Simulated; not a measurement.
in.yaml

```yaml
crystal:
  periodic: [false, false, false]
  atoms:
    - {symbol: Ge, position_ang: [-0.000625, -0.021025, 0.000876]}
    - {symbol: H, position_ang: [-0.001458, 0.727953, -1.360139]}
    - {symbol: H, position_ang: [0.046506, 0.787263, 1.296972]}
basis:
  gaussian: {orbitals: def2-SVPD}
total_charge: 1
magnetization: {spin_polarized: false, initial_magnetization: 1}
correlation: {active_space: {window: {electrons: 3, orbitals: 3}, states: [{multiplicity: 3, weights: []}]}}
```

```sh
$ dft run in.yaml --threads 1 --pin off --events-out ev --progress --plain --max-ram 2393MiB
```

Task: What does the program do with this input?

Result: Refused. The input was made wrong on purpose (impossible set of states or weights), so the run isn't a sound calculation of what was asked.
```
Error: set 0 has no weights, but each of its states needs one positive weight
```

Run time: the calculation behind this (3 atoms in its input) lasted 0.03 s of wall time on one thread of Arm Neoverse V1. The host was shared with other jobs. The program was a development build.
